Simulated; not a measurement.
**C2 (SMILES [C]#[C]): BLYP/3-21G**

What is the vertical electron affinity of C2 at BLYP/3-21G? 

Program for the calculation: unnamed code.

64 further runs of the same task are left out: 24 that didn't finish, 40 set aside as unsound or not needed.

**1. The molecule**

The species is C2 (2 atoms), meant as a singlet with charge 0. SMILES: `[C]#[C]`. The shape is that of a PBE0-D4/def2-TZVP optimisation.

Bond lengths: C1–C2 1.246 Å.

**2. The energy at BLYP/3-21G**

in.yaml

```yaml
crystal:
  periodic: [false, false, false]
  atoms:
    - {symbol: C, position_ang: [0.000000, -0.000000, -0.042700]}
    - {symbol: C, position_ang: [-0.000000, 0.000000, 1.203460]}
basis:
  gaussian: {orbitals: 3-21G.json}
hamiltonian: {xc: {name: BLYP}}
total_charge: 0
accuracy: high
```

The basis set 3-21G is read from a file made from the Basis Set Exchange's data (not shown).

The run is started by

```
$ dft run in.yaml --threads 1 --pin off --max-ram 3480MiB --events-out events.jsonl --progress --plain --runs-dir runs
```

Output:

```text
Warning: RAYON_NUM_THREADS=1 ignored (pool sized by the plan → 1); use --threads N
Functional definition: BLYP
  name "BLYP"
  parameter beta = 0.0042
  parameter a = 0.04918
  parameter b = 0.132
  parameter c = 0.2533
  parameter d = 0.349
  exchange = b88_x(beta = beta)
  correlation = lyp_c(a = a, b = b, c = c, d = d)
389 factors; integrals over basis functions are off by at most 4.4e-9 eV
mean field evaluation 1: about -2052.4509 eV, gradient 1.7e1 eV
mean field evaluation 2: about -2050.1464 eV, gradient 1.4e1 eV
mean field evaluation 4: about -2053.3272 eV, gradient 1.9e0 eV
mean field evaluation 8: about -2053.3432 eV, gradient 7.4e-2 eV
mean field evaluation 16: about -2053.3432 eV, gradient 1.2e-6 eV
mean field -2053.34319761 eV, -75.4589707061 hartree, gradient 7.8e-9 eV, S^2 0.000000; 0 other end points of the search recorded, 0 dependent functions left out
reference -2053.34322269 eV, -75.4589716278 hartree; 6, 6 occupied and 12, 12 virtual orbitals, 389 factors
Total energy: -2053.34322269 eV, -75.4589716278 hartree
```

Wall time 0.38 s (1 thread of Arm Neoverse V1, shared host).

**3. The doublet anion**

in.yaml

```yaml
crystal:
  periodic: [false, false, false]
  atoms:
    - {symbol: C, position_ang: [0.000000, -0.000000, -0.042700]}
    - {symbol: C, position_ang: [-0.000000, 0.000000, 1.203460]}
basis:
  gaussian:
    orbitals: 3-21G.json
total_charge: -1
magnetization:
  spin_polarized: true
  initial_magnetization: 1
hamiltonian:
  xc: {name: BLYP}
accuracy: high
```

The basis set 3-21G is read from a file made from the Basis Set Exchange's data (not shown).

The run is started by

```
$ dft run in.yaml --threads 1 --pin off --max-ram 3480MiB --events-out events.jsonl --progress --plain --runs-dir runs
```

Output:

```text
Warning: RAYON_NUM_THREADS=1 ignored (pool sized by the plan → 1); use --threads N
Functional definition: BLYP
  name "BLYP"
  parameter beta = 0.0042
  parameter a = 0.04918
  parameter b = 0.132
  parameter c = 0.2533
  parameter d = 0.349
  exchange = b88_x(beta = beta)
  correlation = lyp_c(a = a, b = b, c = c, d = d)
389 factors; integrals over basis functions are off by at most 4.4e-9 eV
mean field evaluation 1: about -2056.0946 eV, gradient 3.3e0 eV
mean field evaluation 2: about -2056.1307 eV, gradient 2.3e0 eV
mean field evaluation 4: about -2056.1586 eV, gradient 1.6e-1 eV
mean field evaluation 8: about -2056.1599 eV, gradient 1.2e-3 eV
mean field evaluation 16: about -2054.7722 eV, gradient 3.3e0 eV
mean field -2056.15992481 eV, -75.5624835215 hartree, gradient 2.6e-8 eV, S^2 0.751115; 1 other end points of the search recorded, 0 dependent functions left out
reference -2056.15995414 eV, -75.5624845995 hartree; 7, 6 occupied and 11, 12 virtual orbitals, 389 factors
Total energy: -2056.15995414 eV, -75.5624845995 hartree
```

Wall time 0.6 s (1 thread of Arm Neoverse V1, shared host).

**4. Outcome**

Level: BLYP/3-21G.

```
                                         quantity         value
                         singlet C2: total energy  -75.45897 Eh
                      doublet anion: total energy  -75.56248 Eh
                              doublet anion: ⟨S²⟩         0.751
vertical electron affinity (to the doublet anion)      2.817 eV
```

At fixed nuclei the extra electron is bound by 2.82 eV (65 kcal/mol).
